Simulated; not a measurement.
# H₃O₂ radical: energies up the ladder, part 2 of 2

The task, for H₃O₂ radical: energies up the ladder. Spin multiplicity 2.

Gaussian bases. The steps go on from the part before.

### 8 Single point, wB97M-V/def2-TZVPPD

input.yaml

```yaml
crystal:
  periodic: [false, false, false]
  atoms:
    - { symbol: O, position_ang: [0.82244999, -0.04698348, -1.20905768] }
    - { symbol: O, position_ang: [-0.39573352, 0.03700217, 0.95067594] }
    - { symbol: H, position_ang: [1.14739537, 0.76326382, -0.78890985] }
    - { symbol: H, position_ang: [-1.09725707, -0.03909776, 0.30009387] }
    - { symbol: H, position_ang: [0.01764523, -0.82912474, 0.95995771] }
magnetization:
  spin_polarized: true
  initial_magnetization: 1
basis:
  gaussian: { orbitals: def2-TZVPPD.json }
hamiltonian:
  xc: { name: wB97M-V }
```

Started as:

```console
dft run input.yaml --threads 4 --pin off --max-ram 10240MiB --backend cpu --events-out ev --progress --plain --runs-dir out
```

Standard output (excerpt; [...] marks lines left out):

```text
Warning: RAYON_NUM_THREADS=4 ignored (pool sized by the plan → 4); use --threads N
[...]
Functional definition: wB97M-V
[...]
  gx(w, u) = 1 - cx + cx01*u + cx10*w
  gss(w, u) = css00 + css04*u^4 + css10*w + css20*w^2 + css43*w^4*u^3
  gos(w, u) = cos00 + cos10*w + (cos20 + cos21*u)*w^2 + (cos60 + cos61*u)*w^6
[...]
      + integral(e_c_pw_mod_opposite_spin*gos(b97_w_opposite, b97_u_opposite)) + vv10(b, c)
545 factors; their error is unknown
182 factors; integrals over basis functions are off by at most 2.9e-5 eV
[...]
mean field -4141.19575178 eV, -152.1861368746 hartree, gradient 1.4e-5 eV, S^2 0.753512; 2 other end points of the search recorded, 0 dependent functions left out
reference -4141.19581453 eV, -152.1861391805 hartree; 10, 9 occupied and 121, 122 virtual orbitals, 545 factors
Total energy: -4141.19581453 eV, -152.1861391805 hartree
```

It took 10 s on 4 threads of Arm Neoverse N1, shared host; peak memory 0.35 GiB.

### 9 Single point, B2PLYP/def2-TZVPPD

Changes to input.yaml since step 8:

```diff
@@ -14,2 +14,2 @@
 hamiltonian:
-  xc: { name: wB97M-V }
+  xc: { name: B2PLYP }
```

Started as:

```console
dft run input.yaml --threads 4 --pin off --max-ram 10240MiB --backend cpu --events-out ev --progress --plain --runs-dir out
```

Standard output (excerpt; [...] marks lines left out):

```text
Warning: RAYON_NUM_THREADS=4 ignored (pool sized by the plan → 4); use --threads N
[...]
Functional definition: B2PLYP
[...]
763 factors; integrals over basis functions are off by at most 8.7e-4 eV
[...]
mean field -4135.89559934 eV, -151.9913598650 hartree, gradient 5.8e-6 eV, S^2 0.754877; 2 other end points of the search recorded, 0 dependent functions left out
2 core orbitals not correlated: weight in the atoms' cores, before any rotation towards them, 1.000 or more for the frozen orbitals, at most 0.000 for the correlated occupied ones
reference -4135.89574903 eV, -151.9913653662 hartree; 8, 7 occupied and 121, 122 virtual orbitals, 763 factors
second order -15.20573299 eV of doubles, -0.00000000 eV of singles
Total energy: -4140.00129694 eV, -152.1422414689 hartree
```

Run time: 4.3 s. Hardware: 4 threads of Arm Neoverse N1, shared host; peak memory 0.24 GiB.

### 10 Single point, LDA/def2-TZVPPD

Changes to input.yaml since step 9:

```diff
@@ -14,2 +14,2 @@
 hamiltonian:
-  xc: { name: B2PLYP }
+  xc: lda
```

Started as:

```console
dft run input.yaml --threads 4 --pin off --max-ram 10240MiB --backend cpu --events-out ev --progress --plain --runs-dir out
```

Standard output:

```text
Warning: RAYON_NUM_THREADS=4 ignored (pool sized by the plan → 4); use --threads N
[... 1 set-up line as earlier in the session ...]
Functional definition: SPW92
  exchange = slater_x
  correlation = pw_c
545 factors; their error is unknown
mean field evaluation 1: about -4105.6660 eV, gradient 4.6e1 eV
mean field evaluation 2: about -4079.7355 eV, gradient 9.2e1 eV
mean field evaluation 4: about -4112.1035 eV, gradient 8.2e0 eV
mean field evaluation 8: about -4112.3306 eV, gradient 2.0e-1 eV
mean field evaluation 16: about -4112.3307 eV, gradient 2.0e-5 eV
mean field evaluation 32: about -4112.0062 eV, gradient 7.1e-1 eV
mean field -4112.33068097 eV, -151.1253650878 hartree, gradient 4.9e-6 eV, S^2 0.752654; 3 other end points of the search recorded, 0 dependent functions left out
reference -4112.33073161 eV, -151.1253669488 hartree; 10, 9 occupied and 121, 122 virtual orbitals, 545 factors
Total energy: -4112.33073161 eV, -151.1253669488 hartree
```

Wall time 1.1 s (4 threads of Arm Neoverse N1, shared host); peak memory 0.16 GiB.

### 11 Single point, PBE0-D4/def2-SVPD

Changes to input.yaml since step 10:

```diff
@@ -12,4 +12,5 @@
 basis:
-  gaussian: { orbitals: def2-TZVPPD.json }
+  gaussian: { orbitals: def2-SVPD }
 hamiltonian:
-  xc: lda
+  xc: pbe0
+  dispersion: d4
```

Started as:

```console
dft run input.yaml --threads 4 --pin off --max-ram 10240MiB --backend cpu --events-out ev --progress --plain --runs-dir out
```

Standard output (excerpt; [...] marks lines left out):

```text
Warning: RAYON_NUM_THREADS=4 ignored (pool sized by the plan → 4); use --threads N
[... 7 set-up lines as earlier in the session ...]
562 factors; their error is unknown
mean field evaluation 1: about -4129.2211 eV, gradient 3.4e1 eV
mean field evaluation 2: about -4125.5500 eV, gradient 4.7e1 eV
mean field evaluation 4: about -4133.4709 eV, gradient 2.2e0 eV
mean field evaluation 8: about -4133.4943 eV, gradient 3.4e-2 eV
mean field evaluation 16: about -4133.5113 eV, gradient 5.9e-4 eV
mean field evaluation 32: about -4133.2616 eV, gradient 4.2e0 eV
mean field -4133.51131838 eV, -151.9037391559 hartree, gradient 1.8e-5 eV, S^2 0.753632; 2 other end points of the search recorded, 0 dependent functions left out
reference -4133.51134889 eV, -151.9037402772 hartree; 10, 9 occupied and 60, 61 virtual orbitals, 562 factors
Total energy: -4133.53094149 eV, -151.9044602920 hartree
```

Wall time 1.6 s (4 threads of Arm Neoverse N1, shared host); peak memory 0.14 GiB.

### 12 Single point, PBE-D4/def2-SVPD

Changes to input.yaml since step 11:

```diff
@@ -14,3 +14,3 @@
 hamiltonian:
-  xc: pbe0
+  xc: pbe
   dispersion: d4
```

Started as:

```console
dft run input.yaml --threads 4 --pin off --max-ram 10240MiB --backend cpu --events-out ev --progress --plain --runs-dir out
```

Standard output (excerpt; [...] marks lines left out):

```text
Warning: RAYON_NUM_THREADS=4 ignored (pool sized by the plan → 4); use --threads N
[... 6 set-up lines as earlier in the session ...]
562 factors; their error is unknown
mean field evaluation 1: about -4127.3338 eV, gradient 4.2e1 eV
mean field evaluation 2: about -4105.3865 eV, gradient 8.4e1 eV
mean field evaluation 4: about -4133.3561 eV, gradient 7.8e0 eV
mean field evaluation 8: about -4133.6029 eV, gradient 3.3e-2 eV
mean field evaluation 16: about -4133.5786 eV, gradient 5.3e-5 eV
mean field evaluation 32: about -4133.0552 eV, gradient 2.9e-1 eV
mean field -4133.57861048 eV, -151.9062120951 hartree, gradient 1.6e-6 eV, S^2 0.752595; 3 other end points of the search recorded, 0 dependent functions left out
reference -4133.57865013 eV, -151.9062135520 hartree; 10, 9 occupied and 60, 61 virtual orbitals, 562 factors
Total energy: -4133.60256288 eV, -151.9070923295 hartree
```

Run time: 1.1 s. Hardware: 4 threads of Arm Neoverse N1, shared host; peak memory 0.11 GiB.

### 13 Single point, CCSD(T)/def2-TZVPPD

Changes to input.yaml since step 12:

```diff
@@ -12,5 +12,6 @@
 basis:
-  gaussian: { orbitals: def2-SVPD }
-hamiltonian:
-  xc: pbe
-  dispersion: d4
+  gaussian: { orbitals: def2-TZVPPD.json }
+correlation:
+  method: ccsd_t
+scf:
+  omitted_lower_state_checks: [cluster_reference]
```

Started as:

```console
dft run input.yaml --threads 4 --pin off --max-ram 10240MiB --backend cpu --events-out ev --progress --plain --runs-dir out
```

Standard output (excerpt; [...] marks lines left out):

```text
Warning: RAYON_NUM_THREADS=4 ignored (pool sized by the plan → 4); use --threads N
[...]
Functional definition: HF
[...]
763 factors; integrals over basis functions are off by at most 8.7e-4 eV
[...]
mean field -4122.20369416 eV, -151.4881916305 hartree, gradient 7.4e-6 eV, S^2 0.757771; 3 other end points of the search recorded, 0 dependent functions left out
2 core orbitals not correlated: weight in the atoms' cores, before any rotation towards them, 1.000 or more for the frozen orbitals, at most 0.000 for the correlated occupied ones
reference -4122.20369416 eV, -151.4881916305 hartree; 8, 7 occupied and 121, 122 virtual orbitals, 763 factors
second order -12.71074280 eV of doubles, -0.00000000 eV of singles
cycle   1  -12.92483174 eV  change   -2.1e-1 eV  update   6.6e-2
[...]
cycle  12  -13.24605486 eV  change   -1.0e-5 eV  update   1.4e-5
perturbative correction -0.38834328 eV, -0.0142713524 hartree
Total energy: -4135.83809231 eV, -151.9892465206 hartree
Checks for a lower state left out: cluster_reference
```

Run time: 23 s. Hardware: 4 threads of Arm Neoverse N1, shared host; peak memory 1.5 GiB.

### 14 Single point, CCSD(T)/def2-QZVPPD

Changes to input.yaml since step 13:

```diff
@@ -12,3 +12,3 @@
 basis:
-  gaussian: { orbitals: def2-TZVPPD.json }
+  gaussian: { orbitals: def2-QZVPPD.json }
 correlation:
```

Started as:

```console
dft run input.yaml --threads 4 --pin off --max-ram 10240MiB --backend cpu --events-out ev --progress --plain --runs-dir out
```

Standard output (excerpt; [...] marks lines left out):

```text
Warning: RAYON_NUM_THREADS=4 ignored (pool sized by the plan → 4); use --threads N
[...]
[... 1 set-up line as earlier in the session ...]
[...]
1359 factors; integrals over basis functions are off by at most 5.7e-4 eV
[...]
mean field -4122.37195320 eV, -151.4943750359 hartree, gradient 3.9e-6 eV, S^2 0.757906; 3 other end points of the search recorded, 0 dependent functions left out
2 core orbitals not correlated: weight in the atoms' cores, before any rotation towards them, 1.000 or more for the frozen orbitals, at most 0.000 for the correlated occupied ones
reference -4122.37195320 eV, -151.4943750359 hartree; 8, 7 occupied and 221, 222 virtual orbitals, 1359 factors
second order -13.72263493 eV of doubles, -0.00000000 eV of singles
cycle   1  -13.80593613 eV  change   -8.3e-2 eV  update   6.4e-2
[...]
cycle  12  -14.13090000 eV  change   -1.0e-5 eV  update   1.4e-5
perturbative correction -0.44578209 eV, -0.0163821897 hartree
Total energy: -4136.94863529 eV, -152.0300582223 hartree
Checks for a lower state left out: cluster_reference
```

Run time: 26 min. Hardware: 4 threads of Arm Neoverse N1, shared host; peak memory 3.3 GiB.

### 15 Extrapolation to the basis-set limit

CCSD(T)/CBS estimate, frozen core: CCSD(T) correlation extrapolated, from def2-TZVPPD and def2-QZVPPD: mean field -4122.3951 eV, total -4137.6698 eV. The exponents are 7.88 (mean field) and 2.97 (correlation).

### 16 The levels compared

| level | O1–H3 (Å) | O2–H4 (Å) | rotational constants (MHz) | dipole (D) | highest frequency (cm⁻¹) | CPU time |
| --- | --- | --- | --- | --- | --- | --- |
| PBE0-D4/def2-TZVPPD | 0.9688 | 0.9598 | 197260, 9438.5, 9396.1 | 0.34 | 3950 | 4.3 min |

Constants are for the commonest isotopes at the equilibrium geometry; times are CPU times of the relaxations.

### 17 Total energies

| level | energy (eV) | CPU time |
| --- | --- | --- |
| PBE-D4/def2-TZVPPD | -4138.3444 | 6.6 s |
| r2SCAN-D4/def2-TZVPPD | -4140.6821 | 17 s |
| B3LYP-D4/def2-TZVPPD | -4142.8991 | 12 s |
| wB97M-V/def2-TZVPPD | -4141.1958 | 39 s |
| B2PLYP/def2-TZVPPD | -4140.0013 | 16 s |
| LDA/def2-TZVPPD | -4112.3307 | 3.4 s |
| PBE0-D4/def2-SVPD | -4133.5309 | 5.5 s |
| PBE-D4/def2-SVPD | -4133.6026 | 3.3 s |
| CCSD(T)/def2-TZVPPD | -4135.8381 | 88 s |
| CCSD(T)/def2-QZVPPD | -4136.9486 | 1.7 h |
| CCSD(T)/CBS | -4137.6698 | - |

### 18 Results

What follows sums up all 2 parts.

| quantity | value |
| --- | --- |
| O1–H3 at PBE0-D4/def2-TZVPPD | 0.969 Å |
| O2–H4 at PBE0-D4/def2-TZVPPD | 0.960 Å |
| frequencies at PBE0-D4/def2-TZVPPD | 91 to 3950 cm⁻¹ |
| energy at CCSD(T)/CBS | -4137.670 eV |

What this shows: No mode is imaginary, so the geometry is a minimum. These totals serve in differences with atoms or fragments at the same level; alone they don't rank the methods.
